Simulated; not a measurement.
Spectroscopic constants of CH, multiplicity 2 (the spin of the measured ground state). The T1 diagnostic near the minimum is 0.109, so single-reference values are doubtful.

| level | bond energy D_e (kJ/mol) | minus measured |
|---|---|---|
| SVWN5/def2-TZVPP | 386.0 | 34.4 |
| PBE/def2-TZVPP | 354.3 | 2.7 |
| r2SCAN/def2-TZVPP | 346.6 | -4.9 |
| B97M-V/def2-TZVPP | 348.9 | -2.7 |
| B3LYP/def2-TZVPP | 356.8 | 5.2 |
| PBE0/def2-TZVPP | 347.4 | -4.2 |
| BHLYP/def2-TZVPP | 345.6 | -6.0 |
| CAM-B3LYP/def2-TZVPP | 353.2 | 1.6 |
| wB97X-V/def2-TZVPP | 350.2 | -1.4 |
| wB97M-V/def2-TZVPP | 352.3 | 0.7 |
| B2PLYP/def2-TZVPP | 345.9 | -5.7 |
| CCSD/aug-cc-pVTZ | 339.6 | -11.9 |
| CCSD/def2-TZVPP | 337.1 | -14.5 |
| CCSD/aug-cc-pVQZ | 343.7 | -7.8 |
| CCSD/def2-QZVPP | 342.7 | -8.9 |
| CCSD(T)/aug-cc-pVTZ | 343.5 | -8.1 |
| CCSD(T)/def2-TZVPP | 340.7 | -10.9 |
| CCSD(T)/aug-cc-pVQZ | 347.7 | -3.8 |
| CCSD(T)/def2-QZVPP | 346.6 | -4.9 |

Measured: 351.6 kJ/mol (measured D0 [from 0 K enthalpies of formation in NIST CCCBDB] plus the zero-point energy at CCSD(T)/CBS(aug-cc-pVTZ, aug-cc-pVQZ); spin–orbit terms not removed).

The rows run from 337.1 (CCSD/def2-TZVPP) to 386.0 kJ/mol (SVWN5/def2-TZVPP). From def2-TZVPP to def2-QZVPP CCSD(T) changes by 6.0. The 11 functionals in def2-TZVPP without D3 or D4 span 40.4, from BHLYP to SVWN5.

D_e counts from the fitted minimum to each atom's lowest state at the same level, without counterpoise.

Frozen-core correlation.

Doubts at one or more of the structures used: a spin-contaminated determinant (r2SCAN/def2-TZVPP, PBE0/def2-TZVPP, B2PLYP/def2-TZVPP, CCSD/aug-cc-pVTZ, CCSD/def2-TZVPP, CCSD/aug-cc-pVQZ, CCSD/def2-QZVPP, CCSD(T)/aug-cc-pVTZ, CCSD(T)/def2-TZVPP, CCSD(T)/aug-cc-pVQZ, CCSD(T)/def2-QZVPP); T1 above 0.05 (CCSD/aug-cc-pVTZ, CCSD/def2-TZVPP, CCSD/aug-cc-pVQZ, CCSD/def2-QZVPP, CCSD(T)/aug-cc-pVTZ, CCSD(T)/def2-TZVPP, CCSD(T)/aug-cc-pVQZ, CCSD(T)/def2-QZVPP).

Run with Gaussian orbitals. Each number belongs to the level named beside it.
